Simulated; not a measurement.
Input file:

```yaml
crystal:
  periodic: [false, false, false]
  atoms:
    - {symbol: O, position_ang: [0.000000, 0.086163, 1.502239]}
    - {symbol: Ga, position_ang: [0.000000, -0.040211, -0.330094]}
    - {symbol: H, position_ang: [0.000000, 1.413842, -1.011723]}
basis:
  gaussian: {orbitals: cc-pVTZ}
total_charge: 1
magnetization: {spin_polarized: true, initial_magnetization: 3}
hamiltonian: {xc: {name: PBE}}
output: {orbitals: {seedname: orbitals}}
```

```sh
$ dft run in.yaml --threads 1 --pin off --events-out ev --progress --plain --max-ram 4096MiB --backend cpu
```

The program prints:

```
590 factors; their error is unknown
mean field evaluation 1: about -54399.3074 eV, gradient 7.0e1 eV
mean field evaluation 2: about -54210.9474 eV, gradient 1.4e2 eV
mean field evaluation 4: about -54411.0541 eV, gradient 3.6e1 eV
mean field evaluation 8: about -54418.7498 eV, gradient 5.7e-1 eV
mean field evaluation 16: about -54418.7414 eV, gradient 3.4e-3 eV
mean field evaluation 32: about -54418.4931 eV, gradient 6.4e-1 eV
mean field evaluation 64: about -54418.0099 eV, gradient 7.2e0 eV
mean field -54418.74135041 eV, -1999.8518582799 hartree, gradient 6.4e-6 eV, S^2 3.760083; 7 other end points of the search recorded, 0 dependent functions left out
reference -54418.74138811 eV, -1999.8518596653 hartree; 21, 18 occupied and 66, 69 virtual orbitals, 590 factors
Total energy: -54418.74138811 eV, -1999.8518596653 hartree
```

Ran on 1 thread of AMD EPYC 7R13, shared host: 6 s wall, 0.26 GiB peak host memory.
